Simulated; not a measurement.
We consider bcc W, described by HSE06 (plane waves, PAW).

An unreconstructed slab of the (111) face, with its geometry taken from r²SCAN and not relaxed further under HSE06 (forces up to 0.24 eV/Å remain), has 12 atoms, two equal faces of 17.391 Å² each and an energy of -124620.1750 eV. A bulk cell of 3 atoms with the same orientation and in-plane k mesh has -31157.2626 eV. Energies are extrapolated to zero smearing.

Numerical settings: plane-wave cutoff 500 eV, 6×6×1 k mesh (along the axes of the cell as run), Fermi–Dirac smearing 0.1 eV, scalar-relativistic PAW data made under PBE.

Worked out: γ = (E_slab − N E_bulk per atom)/2A = [-124620.1750 − 12 × (-31157.2626/3)]/(2 × 17.391) = 0.2552 eV/Å². With 16.022 J/m² per eV/Å² this is 4.09 J/m², or 4.44 eV per surface cell and face.

Note: exact exchange on metals is sensitive to the k mesh and can open a false gap; the run warned that the count of filled bands differs between k points; the run warned that its SCF threshold was loose for the stress; the run warned that its exchange threshold was loose for the stress.
